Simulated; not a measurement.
Mulliken charges of C$_{2}$H$_{2}$ClF, SMILES `C=C(F)Cl` from r2SCAN/def2-TZVPP (PBE0-D4/def2-TZVP geometry).

```json
{"atom": "C1", "x (Å)": "-0.312", "y (Å)": "0.672", "z (Å)": "0.123", "charge (e)": "-0.228"}
{"atom": "C2", "x (Å)": "0.305", "y (Å)": "-0.469", "z (Å)": "-0.107", "charge (e)": "0.243"}
{"atom": "F3", "x (Å)": "1.613", "y (Å)": "-0.551", "z (Å)": "-0.295", "charge (e)": "-0.164"}
{"atom": "Cl4", "x (Å)": "-0.446", "y (Å)": "-2.001", "z (Å)": "-0.201", "charge (e)": "-0.057"}
{"atom": "H5", "x (Å)": "0.262", "y (Å)": "1.588", "z (Å)": "0.162", "charge (e)": "0.106"}
{"atom": "H6", "x (Å)": "-1.380", "y (Å)": "0.697", "z (Å)": "0.271", "charge (e)": "0.101"}
```

Q: By hand: the dipole of these point charges (1 e Å = 4.8032 D).

A: Σ q r = (-0.205, 0.176, 0.050) e Å, of length 0.275 e Å = 1.32 D.

Q: How does the dipole of the full density compare? (An estimate is asked.)

A: Computed: (-0.148, 0.183, 0.044) e Å, 1.15 D; the point charges give 1.15 times that, at 10° from its direction.

Point charges leave out the atoms' own dipoles, such as those of lone pairs, and Mulliken's split depends on the basis, so the close match here is no proof of good charges.

Wall times of runs on this molecule (6 atoms): PBE0-D4/def2-TZVPP single point, 3.2 s; PBE0-D4/def2-TZVP relaxation, 24 s; PBE0-D4/def2-TZVP vibrational analysis, 73 s. They ran on 2 threads (processor not recorded). The program was a development build.
